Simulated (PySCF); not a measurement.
Compound: ethynylcyclobutane, C6H8.
Structure used (PBE0-D3(BJ)/def2-SVP), in Å, numbered top down from 1:
```
atom  x, y, z in Å
C1     2.8308   -0.2483   -0.5602
C2     1.6240   -0.1599   -0.6309
C3     0.1793   -0.0458   -0.6884
C4    -0.5001    1.2784   -0.2527
C5    -1.6347    0.4427    0.3657
C6    -0.6866   -0.7694    0.3754
H7     3.9000   -0.3265   -0.4965
H8    -0.1681   -0.3239   -1.6980
H9    -0.7454    2.0027   -1.0431
H10    0.1017    1.7842    0.5168
H11   -2.0507    0.7756    1.3276
H12   -2.4666    0.3014   -0.3416
H13   -1.0879   -1.7585    0.1105
H14   -0.1384   -0.8525    1.3255
```

Method used: PBE0-D3(BJ)/def2-SVP geometry optimisation, gas phase (PySCF 2.14.0).

Take the most abundant isotopes and a rigid rotor. The values belong to one conformer with, in the numbering `[CH:1]#[C:2][CH:3]1[CH2:4][CH2:5][CH2:6]1`, C2–C3–C4–C5 -142°, C3–C4–C5–C6 20°, C4–C5–C6–C3 -20°, C2–C3–C6–C5 142°.

Give the principal moments of inertia and the rotational constants in GHz.

Ia = 51.15, Ib = 216.74, Ic = 244.50 u·Å²; 505379 MHz·u·Å²/I gives 9880, 2332 and 2067 MHz, that is A = 9.8800, B = 2.3317, C = 2.0670 GHz.

What kind of rotor is it?

A near-prolate asymmetric top; Ray's κ = -0.932.

Is it planar, by Δ = Ic − Ia − Ib?

Not planar: Δ = Ic − Ia − Ib = -23.39 u·Å². For a rigid frame Δ = −2 Σ m c², so Σ m c² = 11.70 u·Å² lies off the ab plane: 7.44 from hydrogen and 4.25 from heavier atoms. The atom farthest from that plane is 1.60 Å away.

Which types of transition are allowed, and where do some lines up to J = 2 fall?

The dipole components are |μa| = 0.80 D, |μb| = 0.00 D, |μc| = 0.05 D; the mirror of this Cs structure is the ac plane, so μb vanishes by symmetry and there are no b-type lines. Intensities carry the squares of the components, which stand as 1.00 : 0.00 (a : c). Some lines, for components of 0.1 D or more:

| type | branch | J(Ka,Kc) | MHz | lower level (cm⁻¹) |
| --- | --- | --- | --- | --- |
| a | Q | 2(1,1) ← 2(1,2) | 794 | 0.683 |
| a | R | 1(0,1) ← 0(0,0) | 4399 | 0.000 |
| a | R | 2(1,2) ← 1(1,1) | 8533 | 0.399 |
| a | R | 2(0,2) ← 1(0,1) | 8791 | 0.147 |
| a | R | 2(1,1) ← 1(1,0) | 9062 | 0.407 |

Estimate the classical rotational partition function at 25 K, 100 K and 500 K.

Point group Cs, symmetry number σ = 1; q = (√π/σ)·√((kT/h)³/(ABC)), k/h = 20836.6 MHz/K: 3050 at 25 K, 24400 at 100 K, 273000 at 500 K.

Not checked by PBE0-D3(BJ)/def2-SVP frequencies. These are rigid-rotor constants of the computed structure; measured ground-state constants (B0) also hold zero-point vibration.

Time: 55 s wall; peak memory 0.69 GiB. Hardware: an Arm Neoverse V1 with one thread, no GPU (shared host). These figures are those of the optimisation.
